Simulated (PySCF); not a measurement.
**triplet SiH3F: levels of theory compared**

Aim: a comparison of 6 runs (UHF/3-21G, U-wB97M-V/def2-TZVPP, UB2PLYP/def2-TZVPP, UB3LYP/def2-TZVPP, UCAM-B3LYP/def2-TZVPP, UPBE0/def2-TZVPP) of triplet SiH3F. The job is set up through a Python script.

The results are computed with PySCF 2.14.0.

3 further runs of the same task are left out: 2 that didn't finish, 1 set aside as unsound or not needed.

### 1 Starting point

SiH3F has 5 atoms, charge 0, and is taken as a triplet. As SMILES of the parent species, `F[SiH3]`. Geometry: relaxed at PBE0-D4/def2-TZVP. That shape belongs to the parent species and isn't relaxed for this state.

Bond lengths: F1–Si2 1.600 Å, Si2–H3 1.482 Å, Si2–H4 1.482 Å, Si2–H5 1.482 Å. Angles: F1–Si2–H3 108.3°, F1–Si2–H4 108.3°, F1–Si2–H5 108.3°, H3–Si2–H4 110.6°, H3–Si2–H5 110.6°, H4–Si2–H5 110.6°.

### 2 The energy at UHF/3-21G (run 1)

File job.py:

```python
from pyscf import gto

mol = gto.M(
    atom='''
F     -2.408645     0.307647     1.621385
Si     0.081825    -0.036472    -0.058015
H     -0.695041    -0.363961    -2.728198
H      1.452443    -2.301497     0.853400
H      1.663904     2.255199     0.233192
''',
    spin=2,
    basis='3-21g',
    verbose=3,
    unit='bohr',
    max_memory=1860,
)

mf = mol.UHF()
mf.conv_tol = 1e-10
mf.kernel()
if not mf.converged:
    mf = mf.newton().run(mf.mo_coeff, mf.mo_occ)

energy = mf.e_tot
print('E(%s) = %.9f' % ('HF', energy))
```

Run with:

```sh
$ OMP_NUM_THREADS=1 python job.py
```

Log:

```text
WARN: HOMO 0.0741443547828982 >= LUMO -0.387737319856353

WARN: HOMO -0.121781116005609 >= LUMO -0.223728831537039

WARN: HOMO -0.126141806737261 >= LUMO -0.207435560179808

WARN: HOMO -0.121050470555037 >= LUMO -0.178337790928178

WARN: HOMO -0.122974675692965 >= LUMO -0.175280436321962

WARN: HOMO -0.122697987169504 >= LUMO -0.172116182522332

WARN: HOMO -0.123095628036137 >= LUMO -0.170938755532859

WARN: HOMO -0.123361941960805 >= LUMO -0.170521828568729

WARN: HOMO -0.123343753718376 >= LUMO -0.169661613222323

WARN: HOMO -0.124126296453397 >= LUMO -0.168198191354583

WARN: HOMO -0.123220119919457 >= LUMO -0.16798853324211

WARN: HOMO -0.12388700463528 >= LUMO -0.167443192292068

WARN: HOMO -0.123699836294288 >= LUMO -0.167542718615419

WARN: HOMO -0.123648284894334 >= LUMO -0.167275007465418

WARN: HOMO -0.123755531530115 >= LUMO -0.167250788025145

WARN: HOMO -0.123722269427344 >= LUMO -0.167096674168267

WARN: HOMO -0.123891422072564 >= LUMO -0.166115401335904

WARN: HOMO -0.12380401593729 >= LUMO -0.166342369839847

WARN: HOMO -0.123915793945828 >= LUMO -0.165824567231588

WARN: HOMO -0.123764656865905 >= LUMO -0.168091257854295

WARN: HOMO -0.12402754500211 >= LUMO -0.163813833250662

WARN: HOMO -0.123886860067898 >= LUMO -0.166107759109726

WARN: HOMO -0.123908460913874 >= LUMO -0.165929006278551

WARN: HOMO -0.123870372076845 >= LUMO -0.16644285630644

WARN: HOMO -0.123835389805048 >= LUMO -0.167027191238021

WARN: HOMO -0.12385549729346 >= LUMO -0.166578428374302

WARN: HOMO -0.123845872637458 >= LUMO -0.166807751949468

WARN: HOMO -0.123847483739682 >= LUMO -0.166757108485752

WARN: HOMO -0.12384759280447 >= LUMO -0.166763682829315

WARN: HOMO -0.123847659584335 >= LUMO -0.166762094695975

converged SCF energy = -387.728455544834  <S^2> = 2.0117205  2S+1 = 3.0078035
E(HF) = -387.728455545
```

Wall time 0.7 s (1 thread of Arm Neoverse V2, shared host); peak memory 0.12 GiB.

### 3 A single-point energy at U-wB97M-V/def2-TZVPP (run 2)

File calc.py:

```python
from pyscf import gto, dft

system = gto.Mole()
system.atom = '''
F       -1.274600       0.162800       0.858000
Si       0.043300      -0.019300      -0.030700
H       -0.367800      -0.192600      -1.443700
H        0.768600      -1.217900       0.451600
H        0.880500       1.193400       0.123400
'''
system.verbose = 3
system.charge = 0
system.basis = 'def2-tzvpp'
system.spin = 2
system.max_memory = 1860
system.build()

mf = dft.UKS(system)
mf.xc = 'wb97m-v'
mf.conv_tol = 1e-10
mf.nlcgrids.level = 1
mf.grids.level = 5
mf.kernel()
if not mf.converged:
    mf = mf.newton().run(mf.mo_coeff, mf.mo_occ)

e_tot = mf.e_tot
print('E = %.10f Eh' % e_tot)
```

Run with:

```sh
$ OMP_NUM_THREADS=1 python calc.py
```

Log:

```text
WARN: HOMO 0.00291953002680145 >= LUMO -0.381982628324363

WARN: HOMO -0.174501213468041 >= LUMO -0.266106179580959

WARN: HOMO -0.170758567115719 >= LUMO -0.261941877931669

WARN: HOMO -0.161002963696106 >= LUMO -0.231181029279561

WARN: HOMO -0.161986657191569 >= LUMO -0.228286148321729

WARN: HOMO -0.162186454134627 >= LUMO -0.228138762801898

WARN: HOMO -0.162125851255745 >= LUMO -0.227776531726271

WARN: HOMO -0.162200414959401 >= LUMO -0.227621070440023

WARN: HOMO -0.162189115695845 >= LUMO -0.227662101630727

WARN: HOMO -0.162157919330731 >= LUMO -0.227651985083753

WARN: HOMO -0.162151312331396 >= LUMO -0.227629058009327

WARN: HOMO -0.162147009133406 >= LUMO -0.227575650610497

WARN: HOMO -0.162149967450929 >= LUMO -0.227483544993277

WARN: HOMO -0.16210721618836 >= LUMO -0.227415777634789

WARN: HOMO -0.162143392041664 >= LUMO -0.226838054108164

WARN: HOMO -0.16214660268767 >= LUMO -0.226687490236117

WARN: HOMO -0.162135981965648 >= LUMO -0.227338693187001

WARN: HOMO -0.16216084780136 >= LUMO -0.226530026966209

WARN: HOMO -0.16214533538615 >= LUMO -0.227088694801452

WARN: HOMO -0.162139113972628 >= LUMO -0.227176774878203

WARN: HOMO -0.162135223823192 >= LUMO -0.22728120892571

WARN: HOMO -0.162133463250754 >= LUMO -0.227315787977687

WARN: HOMO -0.162132625179694 >= LUMO -0.22733011327739

WARN: HOMO -0.162132748627812 >= LUMO -0.227326143466605

WARN: HOMO -0.162132893305348 >= LUMO -0.227324916130343

WARN: HOMO -0.162132857834187 >= LUMO -0.227323406553673

WARN: HOMO -0.162132881819701 >= LUMO -0.227323492311861

converged SCF energy = -390.897904482383  <S^2> = 2.0046587  2S+1 = 3.0031042
E = -390.8979044824 Eh
```

Wall time 2.9 min (1 thread of Arm Neoverse V2, shared host); peak memory 0.68 GiB.

Runs 3 to 4 aren't shown in full; the table further down has their settings and results.

### 4 The energy at UCAM-B3LYP/def2-TZVPP (run 5)

File mol.xyz:

```xyz
5
FH3Si
F     -1.274600     0.162800     0.858000
Si     0.043300    -0.019300    -0.030700
H     -0.367800    -0.192600    -1.443700
H      0.768600    -1.217900     0.451600
H      0.880500     1.193400     0.123400
```

File run.py:

```python
from pyscf import gto, dft

molecule = gto.M(
    atom='mol.xyz',
    spin=2,
    basis='def2-tzvpp',
    verbose=3,
    max_memory=1860,
)

calc0 = dft.UKS(molecule)
calc0.xc = 'cam-b3lyp'
calc0.conv_tol = 1e-10
calc0.grids.level = 5
calc0.kernel()
if not calc0.converged:
    calc0 = calc0.newton().run(calc0.mo_coeff, calc0.mo_occ)

e_tot = calc0.e_tot
print('E = %.10f Eh' % e_tot)
```

Run with:

```sh
$ OMP_NUM_THREADS=1 python run.py
```

Log:

```text
WARN: HOMO -0.018180895304738 >= LUMO -0.380630211967247

WARN: HOMO -0.147716414870516 >= LUMO -0.278565129872177

WARN: HOMO -0.144401646042645 >= LUMO -0.293616660856976

WARN: HOMO -0.136687618870191 >= LUMO -0.263196447002038

WARN: HOMO -0.138599417500558 >= LUMO -0.26124961735956

WARN: HOMO -0.138930780821717 >= LUMO -0.260539679222688

WARN: HOMO -0.139099298998801 >= LUMO -0.260283520232541

WARN: HOMO -0.139205301926665 >= LUMO -0.260101233150444

WARN: HOMO -0.139209336051799 >= LUMO -0.260069001658117

WARN: HOMO -0.13920600525212 >= LUMO -0.260074136849994

WARN: HOMO -0.139215072565882 >= LUMO -0.260075434301442

WARN: HOMO -0.13920897477567 >= LUMO -0.260070205651537

WARN: HOMO -0.139209206943768 >= LUMO -0.260064317755614

WARN: HOMO -0.139209803608715 >= LUMO -0.26005692908506

WARN: HOMO -0.139207506872488 >= LUMO -0.2600376214831

WARN: HOMO -0.139214479313722 >= LUMO -0.259807949044081

WARN: HOMO -0.139209970977809 >= LUMO -0.259812473375277

WARN: HOMO -0.139209592558572 >= LUMO -0.259833699877568

WARN: HOMO -0.139210970647291 >= LUMO -0.259827076680139

WARN: HOMO -0.139212043057015 >= LUMO -0.259791207816612

WARN: HOMO -0.139196352146513 >= LUMO -0.260140954456148

WARN: HOMO -0.139253589171503 >= LUMO -0.258970358340896

WARN: HOMO -0.139230728698486 >= LUMO -0.25946705568159

WARN: HOMO -0.139219796909579 >= LUMO -0.259711755221886

WARN: HOMO -0.13920905594378 >= LUMO -0.25990137962556

WARN: HOMO -0.139200632834836 >= LUMO -0.260107391628729

WARN: HOMO -0.139206226162955 >= LUMO -0.259974935602379

WARN: HOMO -0.13920583211079 >= LUMO -0.259986280293695

WARN: HOMO -0.139205672579877 >= LUMO -0.25998970762133

WARN: HOMO -0.139205653312565 >= LUMO -0.259989817203227

converged SCF energy = -390.94361469693  <S^2> = 2.0066456  2S+1 = 3.0044272
E = -390.9436146969 Eh
```

It took 76 s on 1 thread of Arm Neoverse V2, shared host; peak memory 0.62 GiB.

### 5 A single-point energy at UPBE0/def2-TZVPP (run 6)

File input.py:

```python
from pyscf import gto, dft

molecule = gto.M(
    atom='''
F     -2.408645     0.307647     1.621385
Si     0.081825    -0.036472    -0.058015
H     -0.695041    -0.363961    -2.728198
H      1.452443    -2.301497     0.853400
H      1.663904     2.255199     0.233192
''',
    max_memory=1860,
    spin=2,
    unit='bohr',
    basis='def2-tzvpp',
    verbose=4,
)

mf = dft.UKS(molecule)
mf.xc = 'pbe0'
mf.conv_tol = 1e-10
mf.grids.level = 5
mf.kernel()
if not mf.converged:
    mf = mf.newton().run(mf.mo_coeff, mf.mo_occ)

e_tot = mf.e_tot
print(f'total energy: {e_tot:.8f} hartree')
```

Run with:

```sh
$ OMP_NUM_THREADS=1 python input.py
```

Log:

```text
PySCF version 2.14.0

[... 52 lines left out ...]
[... the frontier-level lines of each cycle are left out ...]
[... 13 lines left out ...]
[... 17 lines left out ...]
[... 17 lines left out ...]
[... 17 lines left out ...]
[... 17 lines left out ...]
[... 17 lines left out ...]
[... 1 line left out ...]
cycle= 18 E= -390.74446482136  delta_E= -1.05e-09  |g|= 1.29e-05  |ddm|= 0.000321


cycle= 19 E= -390.744464821644  delta_E= -2.84e-10  |g|= 1.85e-06  |ddm|= 0.00013


cycle= 20 E= -390.744464821664  delta_E= -1.96e-11  |g|= 7.03e-07  |ddm|= 2.69e-05


Extra cycle  E= -390.744464821664  delta_E= -3.98e-13  |g|= 7.22e-07  |ddm|= 6.65e-06
converged SCF energy = -390.744464821664  <S^2> = 2.0054794  2S+1 = 3.0036507
total energy: -390.74446482 hartree
```

Run time: 40 s. Hardware: 1 thread of Arm Neoverse V2, shared host; peak memory 0.61 GiB.

### 6 All runs side by side

```csv
run,level,integration grid,nlc grid,energy (Eh),dipole moment (D),HOMO energy (eV),⟨S²⟩,wall time
1,UHF/3-21G,–,–,-387.728456,2.62,-3.37,2.012,0.7 s
2,U-wB97M-V/def2-TZVPP,5,1,-390.897904,1.35,-4.41,2.005,2.9 min
3,UB2PLYP/def2-TZVPP,5,–,-390.781785,1.68,-3.35,2.009,92 s
4,UB3LYP/def2-TZVPP,5,–,-390.992949,1.28,-2.56,2.005,37 s
5,UCAM-B3LYP/def2-TZVPP,5,–,-390.943615,1.44,-3.79,2.007,76 s
6,UPBE0/def2-TZVPP,5,–,-390.744465,1.29,-2.82,2.005,40 s
```

### 7 Outcome

| quantity | value |
| --- | --- |
| run 6: total energy | -390.74446 Eh |
| run 6: dipole moment | 1.29 D |
| run 6: HOMO energy (highest over α and β) | -2.82 eV |
| run 6: ⟨S²⟩ | 2.005 |

In words: The dipole moment (its size) runs from 1.28 D (UB3LYP/def2-TZVPP) to 2.62 D (UHF/3-21G). The two ends differ in method and basis. Totals of different functionals can't be ranked against each other. All runs together took 7 min, the longest 2.9 min.
